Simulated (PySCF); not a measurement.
# Which setting was changed?

PySCF (NMR shieldings with GIAOs, density fitting), isolated neutral molecules in closed-shell states, PBE0-D3(BJ)/def2-TZVP geometries kept fixed through all settings. Starting from wB97X-D/pcSseg-2, one thing was changed at a time: the functional to B97-2, the functional to PBE0, the functional to KT3.

Changes against wB97X-D/pcSseg-2 in 5 molecules:

```csv
molecule,changed to,HOMO energy (eV),mean 13C shielding (ppm),mean 1H shielding (ppm),mean 15N shielding (ppm)
N#Cc1ccc(O)cc1,B97-2,+1.93,+3.5,+0.08,+5.2
N#Cc1ccc(O)cc1,PBE0,+1.69,+1.4,-0.09,-1.1
N#Cc1ccc(O)cc1,KT3,+2.70,+9.9,+0.30,+21.3
N#COc1ccccc1,B97-2,+2.00,+3.5,+0.10,+5.3
N#COc1ccccc1,PBE0,+1.75,+1.4,-0.08,+0.1
N#COc1ccccc1,KT3,+2.81,+9.9,+0.31,+18.0
c1ccn2cncc2c1,B97-2,+1.89,+3.4,+0.06,+5.7
c1ccn2cncc2c1,PBE0,+1.66,+1.5,-0.10,+1.6
c1ccn2cncc2c1,KT3,+2.55,+9.4,+0.21,+17.1
N#Cc1cccc(O)c1,B97-2,+1.97,+3.5,+0.08,+5.5
N#Cc1cccc(O)c1,PBE0,+1.72,+1.4,-0.09,-1.0
N#Cc1cccc(O)c1,KT3,+2.76,+9.9,+0.29,+22.3
N#Cc1ccc(N)cc1,B97-2,+1.90,+3.6,+0.07,+0.9
N#Cc1ccc(N)cc1,PBE0,+1.67,+1.6,-0.10,-2.1
N#Cc1ccc(N)cc1,KT3,+2.64,+10.1,+0.24,+7.0
```

For `O=C=Nc1ccccc1` the wB97X-D/pcSseg-2 run gave HOMO energy -8.70 eV, mean 13C shielding 47.1 ppm, mean 1H shielding 24.11 ppm, mean 15N shielding 198.6 ppm. The changed runs lost their labels:

```csv
run,HOMO energy (eV),mean 13C shielding (ppm),mean 1H shielding (ppm),mean 15N shielding (ppm)
A,-7.00,48.6,24.02,194.7
B,-6.76,50.8,24.20,194.8
C,-6.01,57.2,24.42,191.3
```

Q: Which run belongs to which change?

A: A: PBE0; B: B97-2; C: KT3.

```csv
run,"change of HOMO energy (eV), here / mean of the others","change of mean 13C shielding (ppm), here / mean of the others","change of mean 1H shielding (ppm), here / mean of the others","change of mean 15N shielding (ppm), here / mean of the others",next best match
A,+1.70 / +1.70,+1.5 / +1.5,-0.09 / -0.09,-3.9 / -0.5,B97-2
B,+1.94 / +1.94,+3.7 / +3.5,+0.09 / +0.08,-3.8 / +4.5,PBE0
C,+2.69 / +2.69,+10.1 / +9.8,+0.31 / +0.27,-7.3 / +17.1,B97-2
```

Each run is given to the change whose mean effect on the other molecules lies nearest, every quantity measured in units of its scatter between molecules.

Q: Would one quantity have been enough? Give each run to the change with the nearest mean effect on that quantity alone.

A: HOMO energy: 3 of 3 runs rightly; mean 13C shielding: 3 of 3 runs rightly; mean 1H shielding: 3 of 3 runs rightly; mean 15N shielding: 1 of 3 runs rightly.

Only sets that this rule tells apart clearly are shown.

Wall time of the runs with 14 to 15 atoms in the input: B97-2/pcSseg-2 NMR shielding (6 runs), 42 s to 2.5 min each; PBE0/pcSseg-2 NMR shielding (6 runs), 46 s to 3.5 min each; KT3/pcSseg-2 NMR shielding (6 runs), 53 s to 3.2 min each; wB97X-D/pcSseg-2 NMR shielding (6 runs), 57 s to 3.5 min each. They ran on 2 threads of various AMD EPYC and Intel Xeon processors. This isn't a like-for-like benchmark. The hosts were shared with other jobs.
